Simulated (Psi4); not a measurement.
# NO (nitric oxide) at UMP2/6-311+G(d,p) (density fitting with def2-universal-jkfit, density fitting for correlation, sweep point 3)

Aim: the vertical ionisation energy of NO (nitric oxide) at UMP2/6-311+G** (density fitting with def2-universal-jkfit, density fitting for correlation, sweep point 3), from 2 runs. 

The results are computed with Psi4 1.11.

2 further runs of the same task are left out: 2 set aside as unsound or not needed.

## 1. The system as given

The species is NO (2 atoms), meant as a doublet with charge 0. SMILES: `[N]=O`. The shape is that of a PBE0-D4/def2-TZVP optimisation.

Bond lengths: N1–O2 1.140 Å.

## 2. The energy at UMP2/6-311+G(d,p) (density fitting with def2-universal-jkfit, density fitting for correlation, sweep point 3)

The input, run.py:

```python
import psi4

psi4.set_memory('1600 MB')
psi4.set_num_threads(1)
psi4.core.set_output_file('no.out', False)

m = psi4.geometry("""
0 2
N     -0.483620     0.177030    -0.243990
O      0.483620    -0.177030     0.243990
symmetry c1
""")

options = {'basis': '6-311+G**', 'reference': 'uhf', 'puream': True, 'scf_type': 'df', 'num_frozen_docc': 2, 'df_basis_scf': 'def2-universal-jkfit', 'maxiter': 100}
psi4.set_options(options)

E = psi4.energy("mp2")
print(f'mp2 energy: {E:.10f} Eh')
```

Launch:

```
$ python run.py
```

no.out, shortened:

```text
[...]
  Running in c1 symmetry.
[...]
  Nuclear repulsion =   26.000310596404550
[...]
  Multiplicity = 2
[...]
  Nalpha       = 8
  Nbeta        = 7
[...]
    Number of basis functions: 44
[...]
   @DF-UHF iter   1:  -129.26188293731917   -7.32014e-01   4.93950e-03 ADIIS/DIIS
[...]
   @DF-UHF iter  17:  -129.28488915817536   -2.10321e-12   7.62830e-09 DIIS
[...]
   @S^2 Observed:                7.850090842E-01
[...]
    Orbital Energies [Eh]
    ---------------------
    Alpha Occupied:
       1A    -20.704599     2A    -15.736698     3A     -1.632259
       4A     -0.969807     5A     -0.798225     6A     -0.705164
       7A     -0.656353     8A     -0.424301
    Alpha Virtual:
       9A      0.074406    10A      0.112965    11A      0.157582
      12A      0.164455    13A      0.173856    14A      0.258928
      15A      0.284278    16A      0.300471    17A      0.427665
      18A      0.615283    19A      0.893703    20A      0.927438
      21A      0.961463    22A      1.190607    23A      1.230573
      24A      1.265332    25A      1.273519    26A      1.737178
[...]
  @DF-UHF Final Energy:  -129.28488915817536
   => Energetics <=
    Nuclear Repulsion Energy =             26.0003105964045496
    One-Electron Energy =                -228.1199237153138881
    Two-Electron Energy =                  72.8347239607339816
    Total Energy =                       -129.2848891581753605
  UHF NO Occupations:
  HONO-2 :    6  A 1.9967760
  HONO-1 :    7  A 1.9877643
[...]
 Multipole Moments:
 ------------------------------------------------------------------------------------
     Multipole            Electronic (a.u.)      Nuclear  (a.u.)        Total (a.u.)
 ------------------------------------------------------------------------------------
 L = 1.  Multiply by 2.5417464519 to convert [e a0] to [Debye]
 Dipole X            :          0.0000000            0.0000000            0.0000000
 Dipole Y            :          0.0000000            0.0000000            0.0000000
 Dipole Z            :         -0.1136146            0.0043215           -0.1092931
 Magnitude           :                                                    0.1092931
[...]
```

On the terminal:

```text
mp2 energy: -129.6248140754 Eh
```

It took 3 s on 1 thread of Intel Xeon at 2.70GHz, shared host; peak memory 0.19 GiB.

## 3. The singlet cation, same level

The input, no.py:

```python
import psi4

psi4.set_memory('1600 MB')
psi4.set_num_threads(1)
psi4.set_output_file('psi4.out', False)

molecule = psi4.geometry("""
1 1
N     -0.483620     0.177030    -0.243990
O      0.483620    -0.177030     0.243990
symmetry c1
""")

options = {'basis': '6-311+G**', 'puream': True, 'scf_type': 'df', 'num_frozen_docc': 2, 'df_basis_scf': 'def2-universal-jkfit'}
psi4.set_options(options)

e_tot = psi4.energy('mp2')
print(f'mp2 energy: {e_tot:.10f} Eh')
```

Launch:

```
$ python no.py
```

psi4.out, shortened:

```text
[...]
  Running in c1 symmetry.
[...]
  Nuclear repulsion =   26.000310596404550
[...]
  Multiplicity = 1
[...]
  Nalpha       = 7
  Nbeta        = 7
[...]
    Number of basis functions: 44
[...]
   @DF-RHF iter   1:  -128.84044381644168   -3.10575e-01   8.88555e-03 ADIIS/DIIS
[...]
   @DF-RHF iter  10:  -128.91300584582606   -3.97904e-13   2.48245e-09 DIIS
[...]
    Orbital Energies [Eh]
    ---------------------
    Doubly Occupied:
       1A    -21.213778     2A    -16.269249     3A     -2.080226
       4A     -1.360559     5A     -1.130306     6A     -1.103371
       7A     -1.103371
[...]
  @DF-RHF Final Energy:  -128.91300584582606
   => Energetics <=
    Nuclear Repulsion Energy =             26.0003105964045496
    One-Electron Energy =                -221.3049135235730489
    Two-Electron Energy =                  66.3915970813424394
    Total Energy =                       -128.9130058458260635
[...]
 Multipole Moments:
 ------------------------------------------------------------------------------------
     Multipole            Electronic (a.u.)      Nuclear  (a.u.)        Total (a.u.)
 ------------------------------------------------------------------------------------
 L = 1.  Multiply by 2.5417464519 to convert [e a0] to [Debye]
 Dipole X            :         -0.0000000            0.0000000           -0.0000000
 Dipole Y            :         -0.0000000            0.0000000           -0.0000000
 Dipole Z            :         -0.3805512            0.0043215           -0.3762296
 Magnitude           :                                                    0.3762296
[...]
```

Standard output:

```text
mp2 energy: -129.3027053893 Eh
```

It took 2.6 s on 1 thread of Intel Xeon at 2.70GHz, shared host; peak memory 0.19 GiB.

## 4. Outcome

Level: UMP2/6-311+G** (density fitting with def2-universal-jkfit, density fitting for correlation, sweep point 3), 2 core orbitals frozen.

| quantity | value |
| --- | --- |
| doublet NO: total energy | -129.62481 Eh |
| doublet NO: HOMO energy (Hartree–Fock orbitals) (highest over α and β) | -11.55 eV |
| doublet NO: LUMO energy (Hartree–Fock orbitals) (lowest over α and β) | 2.02 eV |
| doublet NO: correlation energy (2 core orbitals frozen) | -339.9 mEh |
| doublet NO: ⟨S²⟩ of the reference determinant | 0.785 |
| singlet cation: total energy | -129.30271 Eh |
| singlet cation: HOMO energy (Hartree–Fock orbitals) | -30.02 eV |
| singlet cation: LUMO energy (Hartree–Fock orbitals) | -8.80 eV |
| singlet cation: HOMO–LUMO gap (Hartree–Fock orbitals) | 21.23 eV |
| singlet cation: correlation energy (2 core orbitals frozen) | -389.7 mEh |
| vertical ionisation energy (to the singlet cation) | 8.765 eV |

**Reading.** Removing an electron at fixed nuclei costs 8.77 eV (846 kJ/mol). 
